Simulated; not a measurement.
Input file:

```yaml
crystal:
  periodic: [false, false, false]
  atoms:
    - {symbol: Ga, position_ang: [-0.000005, -0.351711, 2.144503]}
    - {symbol: Al, position_ang: [-0.000020, -0.216546, -0.572581]}
    - {symbol: O, position_ang: [0.000006, -0.465800, -2.160587]}
    - {symbol: H, position_ang: [0.000019, 1.034057, 0.588665]}
basis:
  gaussian: {orbitals: 6-31G, fitting: {mean_field: def2-universal-jkfit}}
total_charge: 1
magnetization: {spin_polarized: false, initial_magnetization: 2}
correlation: {active_space: {window: {electrons: 4, orbitals: 4}, states: [{multiplicity: 3, weights: [0]}]}}
```

```sh
$ dft run in.yaml --threads 1 --pin off --events-out ev --progress --plain --max-ram 2393MiB
```

Task: One thing in this input was set wrong on purpose, beside settings that are merely unusual. What is the gravest fault, and what does the program do?

Result: Impossible set of states or weights. How the run ends: refused.
```
Error: set 0 asks for 1 states and needs as many positive weights; it has [0.0]
```

Time and hardware: the run behind this (4 atoms in its input) lasted 0.03 s of wall time on one thread of Arm Neoverse V1. The host was shared, so the time is rough. The program was a development build.
